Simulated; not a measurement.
Someone meant to run the program with R2SCAN/def2-SV(P) on C2H6S, triplet, at the geometry of the source list (a higher spin typed on purpose: for a closed-shell molecule this is an excited state).

The program was given this input:
Input:
```yaml
crystal:
  periodic: [false, false, false]
  atoms:
    - {symbol: C, position: [-0.79640000, 0.53010000, 0.05840000]}
    - {symbol: C, position_ang: [0.09700000, -0.67710000, -0.14880000]}
    - {symbol: S, position_ang: [1.71710000, -0.49070000, 0.67610000]}
    - {symbol: H, position_ang: [-1.76070000, 0.36040000, -0.41580000]}
    - {symbol: H, position_ang: [-0.34760000, 1.42080000, -0.37700000]}
    - {symbol: H, position_ang: [-0.95460000, 0.70670000, 1.11970000]}
    - {symbol: H, position_ang: [-0.33710000, -1.56940000, 0.30160000]}
    - {symbol: H, position_ang: [0.27990000, -0.86670000, -1.20670000]}
    - {symbol: H, position_ang: [2.10240000, 0.58600000, -0.00740000]}
basis:
  gaussian:
    orbitals: def2-SV_P_.json
hamiltonian:
  xc: r2scan
magnetization: {spin_polarized: true, initial_magnetization: 2}
```
The basis file holds def2-SV(P) in the JSON format of the Basis Set Exchange.

The log (banner, timings and long lists left out):

```
Error: invalid value for `crystal.atoms`: an atom of a molecule in open space has symbol and position_ang alone
```

**Question.** Find the mistake and give the fix.

**Answer.** position was typed without its unit. The program stops before any SCF cycle: `Error: invalid value for 'crystal.atoms': an atom of a molecule in open space has symbol and position_ang alone`. Mend: position_ang.
```diff
   atoms:
-    - {symbol: C, position: [-0.79640000, 0.53010000, 0.05840000]}
+    - {symbol: C, position_ang: [-0.79640000, 0.53010000, 0.05840000]}
```
The mended run converges to -477.52886 Eh.
